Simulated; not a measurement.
Program: an electronic-structure code.

The input (input.yaml):

```yaml
crystal:
  periodic: [false, false, false]
  atoms:
    - { symbol: B, position_ang: [0.055894, 0.066281, 0.007528] }
    - { symbol: O, position_ang: [-0.007992, -0.532079, 1.256138] }
    - { symbol: H, position_ang: [-0.886638, -0.419678, 1.652924] }
    - { symbol: "N", position_ang: [1.266769, 0.002294, -0.72017] }
    - { symbol: H, position_ang: [2.101832, -0.466556, -0.366996] }
    - { symbol: H, position_ang: [1.379547, 0.42096, -1.640414] }
    - { symbol: H, position_ang: [-0.904513, 0.647379, -0.48191] }
basis:
  gaussian: { orbitals: def2-SVP }
hamiltonian:
  xc: revpbe
md:
  timestep: -0.5
  n_steps: 25
  ensemble: nvt_langevin
  temperature: 200.0
  initial_velocities: maxwell_boltzmann
  seed: 661443
  friction: 0.5
```

Run as:

```bash
$ dft run input.yaml --threads 1 --pin off --max-ram 2048MiB --backend cpu --events-out ev --progress --plain --runs-dir out
```

Task: What does the program answer?

Result: The program refused the input.

```
Error: invalid value for `md.timestep`: must be finite and > 0; got -0.5 fs
```

Run time: the revPBE/def2-SVP dynamics run behind this (7 atoms in its input) lasted 0.02 s of wall time on one thread of Intel Xeon 6975P-C (Granite Rapids). The host was shared with other jobs. The program was a development build.
